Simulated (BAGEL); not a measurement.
**[SiH3]− (SMILES [SiH3-]) at HF/cc-pVTZ (density fitting with qzvpp-jkfit)**

Aim: the vertical singlet–triplet gap of [SiH3]− at HF/cc-pVTZ (density fitting with qzvpp-jkfit), from 2 runs. 

The results are computed with BAGEL 1.2.2.

2 further runs of the same task are left out: 2 that didn't finish.

### Step 1. The system as given

[SiH3]−: 4 atoms, total charge -1, spin state singlet. SMILES: `[SiH3-]`. The coordinates come from a PBE0-D4/def2-TZVPD relaxation.

Bond lengths: Si1–H2 1.546 Å, Si1–H3 1.546 Å, Si1–H4 1.546 Å. Angles: H2–Si1–H3 94.1°, H2–Si1–H4 94.1°, H3–Si1–H4 94.1°.

### Step 2. The energy at HF/cc-pVTZ (density fitting with qzvpp-jkfit)

Contents of input.json:

```json
{ "bagel" : [

{
  "title" : "molecule",
  "basis" : "cc-pvtz.json",
  "df_basis" : "qzvpp-jkfit",
  "angstrom" : "true",
  "geometry" : [
    { "atom" : "Si", "xyz" : [    0.539700,   -0.050700,   -0.300900 ] },
    { "atom" : "H", "xyz" : [    0.426600,    0.622300,    1.085900 ] },
    { "atom" : "H", "xyz" : [   -0.298500,   -1.283700,    0.106800 ] },
    { "atom" : "H", "xyz" : [   -0.667800,    0.712200,   -0.891800 ] }
  ]
},
{
  "title" : "hf",
  "charge" : -1
},
{
  "title" : "print",
  "file" : "orbitals.molden",
  "orbitals" : "true"
}

]}
```

The basis set cc-pVTZ is read from a file made from the Basis Set Exchange's data (not shown).

Command:

```console
$ BAGEL_NUM_THREADS=1 BAGEL input.json > input.out
```

Standard output:

```text
* using 1 threads per process

  ===============================================================
  ===============================================================

  *** Geometry ***

  { "atom" : "Si", "xyz" : [      1.019885,     -0.095809,     -0.568619 ] },
  { "atom" : "H", "xyz" : [      0.806157,      1.175977,      2.052054 ] },
  { "atom" : "H", "xyz" : [     -0.564083,     -2.425841,      0.201823 ] },
  { "atom" : "H", "xyz" : [     -1.261959,      1.345863,     -1.685258 ] },

  Number of auxiliary basis functions:      182

  Since a DF basis is specified, we compute 2- and 3-index integrals:
    o Being stored without compression. Storage requirement is 0.008 GB

  Number of basis functions:       76
  Number of electrons      :       17

    * METHOD: MOLECULE                             0.04

  *** RHF ***

  === Nuclear Repulsion ===
    15.0809836817

      * DIIS with orbital gradients will be used.

  === RHF iteration (cc-pvtz.json) ===
      0       -290.59216974          0.01265494           0.01
      1       -290.63677113          0.00337936           0.01
      2       -290.64054633          0.00111373           0.01
      3       -290.64123135          0.00017398           0.01
      4       -290.64125109          0.00004165           0.01
      5       -290.64125241          0.00000515           0.01
      6       -290.64125243          0.00000154           0.01
      7       -290.64125244          0.00000024           0.01
      8       -290.64125244          0.00000005           0.01
      9       -290.64125244          0.00000001           0.01
     10       -290.64125244          0.00000000           0.01
    * SCF iteration converged.

    * Permanent dipole moment:
           (    0.048456,    -0.004546,    -0.027170) a.u.

    * METHOD: HF                                   0.14

    * METHOD: PRINT                                0.01

  ===============================================================
```

Run time: 0.32 s. Hardware: 1 thread of Arm Neoverse V1, shared host.

### Step 3. The triplet

Contents of input.json:

```json
{ "bagel": [

{
  "title": "molecule",
  "basis": "cc-pvtz.json",
  "df_basis": "qzvpp-jkfit",
  "angstrom": true,
  "geometry": [
    { "atom": "Si", "xyz": [    0.539700,   -0.050700,   -0.300900 ] },
    { "atom": "H", "xyz": [    0.426600,    0.622300,    1.085900 ] },
    { "atom": "H", "xyz": [   -0.298500,   -1.283700,    0.106800 ] },
    { "atom": "H", "xyz": [   -0.667800,    0.712200,   -0.891800 ] }
  ]
},
{
  "title": "uhf",
  "charge": -1,
  "nopen": 2
},
{
  "title": "print",
  "file": "orbitals.molden",
  "orbitals": true
}

]}
```

The basis set cc-pVTZ is read from a file made from the Basis Set Exchange's data (not shown).

Command:

```console
$ BAGEL_NUM_THREADS=1 BAGEL input.json > input.out
```

Standard output:

```text
* using 1 threads per process

  ===============================================================
  ===============================================================

  *** Geometry ***

  { "atom" : "Si", "xyz" : [      1.019885,     -0.095809,     -0.568619 ] },
  { "atom" : "H", "xyz" : [      0.806157,      1.175977,      2.052054 ] },
  { "atom" : "H", "xyz" : [     -0.564083,     -2.425841,      0.201823 ] },
  { "atom" : "H", "xyz" : [     -1.261959,      1.345863,     -1.685258 ] },

  Number of auxiliary basis functions:      182

  Since a DF basis is specified, we compute 2- and 3-index integrals:
    o Being stored without compression. Storage requirement is 0.008 GB

  Number of basis functions:       76
  Number of electrons      :       17

    * METHOD: MOLECULE                             0.04

  *** Open-shell HF ***

  === Nuclear Repulsion ===
    15.0809836817

      * DIIS with orbital gradients will be used.

  === UHF iteration (cc-pvtz.json) ===
      0       -290.45415782          0.02191041           0.01
      1       -290.50248250          0.00654117           0.02
      2       -290.50937576          0.00263018           0.02
      3       -290.51131538          0.00090063           0.02
      4       -290.51160777          0.00024054           0.02
      5       -290.51164848          0.00006569           0.02
      6       -290.51165492          0.00003326           0.02
      7       -290.51165768          0.00001442           0.02
      8       -290.51165832          0.00000981           0.02
      9       -290.51165872          0.00000405           0.02
     10       -290.51165876          0.00000209           0.02
     11       -290.51165877          0.00000076           0.02
     12       -290.51165877          0.00000048           0.02
     13       -290.51165877          0.00000041           0.02
     14       -290.51165877          0.00000039           0.02
     15       -290.51165877          0.00000039           0.02
     16       -290.51165877          0.00000039           0.02
     17       -290.51165877          0.00000039           0.02
     18       -290.51165877          0.00000039           0.02
     19       -290.51165877          0.00000039           0.02
     20       -290.51165877          0.00000039           0.02
     21       -290.51165877          0.00000039           0.02
     22       -290.51165877          0.00000039           0.02
     23       -290.51165877          0.00000039           0.02
     24       -290.51165878          0.00000039           0.02
     25       -290.51165879          0.00000038           0.02
     26       -290.51165882          0.00000039           0.02
     27       -290.51165885          0.00000055           0.02
     28       -290.51165907          0.00000673           0.02
     29       -290.51165901          0.00000347           0.02
     30       -290.51165896          0.00000336           0.02
     31       -290.51165874          0.00000101           0.02
     32       -290.51165874          0.00000182           0.02
     33       -290.51165907          0.00000243           0.02
     34       -290.51165901          0.00000099           0.02
     35       -290.51165913          0.00000368           0.02
     36       -290.51165926          0.00000793           0.02
     37       -290.51165924          0.00002655           0.02
     38       -290.51165916          0.00000484           0.02
     39       -290.51165927          0.00002923           0.02
     40       -290.51165925          0.00000194           0.02
     41       -290.51165944          0.00001008           0.02
     42       -290.51165938          0.00000485           0.02
     43       -290.51165949          0.00001027           0.02
     44       -290.51165948          0.00000399           0.02
     45       -290.51165949          0.00000172           0.02
     46       -290.51165957          0.00000753           0.02
     47       -290.51165958          0.00000773           0.02
     48       -290.51165954          0.00000062           0.02
     49       -290.51165958          0.00000014           0.02
     50       -290.51165961          0.00000270           0.02
     51       -290.51165961          0.00000185           0.02
     52       -290.51165961          0.00000118           0.02
     53       -290.51165961          0.00000102           0.02
     54       -290.51165961          0.00000076           0.02
     55       -290.51165961          0.00000028           0.02
     56       -290.51165961          0.00000006           0.02
     57       -290.51165961          0.00000027           0.02
     58       -290.51165961          0.00000003           0.02
     59       -290.51165961          0.00000001           0.02
     60       -290.51165961          0.00000000           0.02
    * SCF iteration converged.

    * S^2 (UHF) is 2.0113

    * Permanent dipole moment:
           (   -0.119523,    -0.046278,     0.194883) a.u.

    * METHOD: UHF                                  1.13

    * METHOD: PRINT                                0.02

  ===============================================================
```

It took 1.3 s on 1 thread of Arm Neoverse V1, shared host.

### Step 4. What came out

At HF/cc-pVTZ (density fitting with qzvpp-jkfit):

| quantity | value |
| --- | --- |
| singlet: total energy | -290.64125 Eh |
| singlet: HOMO energy | -1.66 eV |
| singlet: LUMO energy | 9.51 eV |
| singlet: HOMO–LUMO gap (to an unbound level, set by the basis) | 11.17 eV |
| triplet: total energy | -290.51166 Eh |
| triplet: ⟨S²⟩ | 2.011 |
| vertical energy of the triplet above the singlet | 3.526 eV |

At this shape the triplet lies 3.53 eV (340 kJ/mol) above the singlet. For an anion a state so high probably lies above electron detachment.
